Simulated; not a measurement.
Input file for the program: R-r2SCAN/def2-TZVPP on CH3NO (SMILES [H]/N=C/O).

Input:
```yaml
crystal:
  periodic: [false, false, false]
  atoms:
    - {symbol: H, position_ang: [1.67416718, -0.58532988, 0.33954869]}
    - {symbol: N, position_ang: [0.68619892, -0.76009284, 0.18452851]}
    - {symbol: C, position_ang: [0.04897397, 0.30757911, -0.01820616]}
    - {symbol: O, position_ang: [-1.27580524, 0.31830720, -0.24724448]}
    - {symbol: H, position_ang: [0.44398350, 1.32374175, -0.03857056]}
    - {symbol: H, position_ang: [-1.57751834, -0.60420533, -0.21880361]}
basis:
  gaussian:
    orbitals: def2-TZVPP
hamiltonian:
  xc: {name: r2SCAN}
scf: {lower_state_search: off}
```

The log:

```
WARN dft: RAYON_NUM_THREADS=1 ignored (pool sized by the plan → 1); use --threads N
Functional definition: r2SCAN
these checks for a lower state are left out or cut short: stability, starts, cluster_reference, orbital_swaps, neighbouring_geometries, increment
integrals: 0.03 GiB planned
663 factors; their error is unknown
mean field: 0.37 GiB planned
mean field evaluation 1: about -4614.9011 eV, gradient 6.3e1 eV
mean field evaluation 2: about -4603.3685 eV, gradient 9.3e1 eV
mean field evaluation 4: about -4622.0101 eV, gradient 7.9e0 eV
mean field evaluation 8: about -4622.1051 eV, gradient 4.6e-1 eV
mean field evaluation 16: about -4622.1053 eV, gradient 1.3e-5 eV
mean field -4622.10532430 eV, -169.8592376924 hartree, gradient 5.6e-6 eV, S^2 0.000000; 0 other end points of the search recorded, 0 dependent functions left out
reference -4622.10533234 eV, -169.8592379879 hartree; 12, 12 occupied and 123, 123 virtual orbitals, 663 factors
Total energy: -4622.10533234 eV, -169.8592379879 hartree
Checks for a lower state left out: stability, starts, cluster_reference, orbital_swaps, neighbouring_geometries, increment
```

The run converged.

Cost: about 1.3 core-seconds (a rough figure).
